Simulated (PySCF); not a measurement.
**Calibrating a computed adiabatic ionisation energy**

Computed at ωB97X-D3(BJ)/ma-def2-TZVP // PBE0-D3(BJ)/ma-def2-SVP with PySCF (density fitting, grid level 2). The prefix ma- adds one diffuse s and one diffuse p function on all atoms but H. ωB97X-D3(BJ) is ωB97X-V with D3(BJ) in place of VV10. Zero-point energies come from unscaled PBE0-D3(BJ)/ma-def2-SVP harmonic frequencies.

| molecule | computed / eV | measured / eV |
| --- | --- | --- |
| 1,2-dithiolane, `C1CSSC1` (C3H6S2) | 7.71 | 7.60 |
| methanethial, `C=S` (CH2S) | 9.34 | 9.36 |
| methanethiol, `CS` (CH4S) | 9.42 | 9.44 |
| mercaptoacetaldehyde, `O=CCS` (C2H4OS) | 9.60 | 10.00 |
| butyraldehyde, `CCCC=O` (C4H8O) | 9.75 | ? |
| propionic acid, `CCC(=O)O` (C3H6O2) | 10.39 | 10.44 |

Problem. Fit a straight line to the complete rows and predict the measured value of butyraldehyde, `CCCC=O` (C4H8O).

Solution. measured = -0.789 + 1.093·computed (5 points, rms 0.15 eV, correlation 0.988). At 9.75 this gives 9.87 eV; the measured value is 9.82 eV, so the fit is off by 0.05.

Measured values: NIST Chemistry WebBook, evaluated or the median of agreeing entries.

(butyraldehyde) Hardware: 1 thread of Arm Neoverse N1, shared with other jobs. Command: `OMP_NUM_THREADS=1 python redox_run.py task.json out`. Structures, frequencies and single points: 26 min.
